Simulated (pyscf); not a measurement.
Structures and frequencies: ωB97X-D3(BJ)/def2-SVP in PySCF.

Question: Estimate the classical barrier height and the reaction energy of H₃Si–AsH–GaH–AsH₂ (SMILES [SiH3][AsH][GaH][AsH2]) + H₂ (SMILES [H][H]) -> H₂As–GaH–AsH₂ (SMILES [AsH2][GaH][AsH2]) + SiH₄ (SMILES [SiH4]) at ωB97X-D3(BJ)/def2-TZVP. The step runs on the singlet surface, breaks As–Si, H–H and forms As–H, H–Si; take the separated reactants as zero.

Answer: ΔE‡ = 268.3 kJ/mol, ΔE = +40.4 kJ/mol. ωB97M-D3(BJ)/def2-TZVP gives 265.9 kJ/mol and +13.0 kJ/mol. Zero-point energy shifts the barrier by +5.3 kJ/mol. It is a four-centre exchange over As, Si and the two H atoms, with an imaginary mode of 1629i cm⁻¹. On the product side the descent ends in a complex (not fully relaxed), 26.0 kJ/mol under the separated species and 253.9 kJ/mol under the saddle at ωB97X-D3(BJ)/def2-TZVP. At the saddle there is also a short Ga–Si contact. Relaxed H₃Si–AsH–GaH–AsH₂ has one too, across the As atom that links the two. One saddle was located; it need not be the lowest between these sides. Elements up to Kr have no core potential and no relativistic terms here.
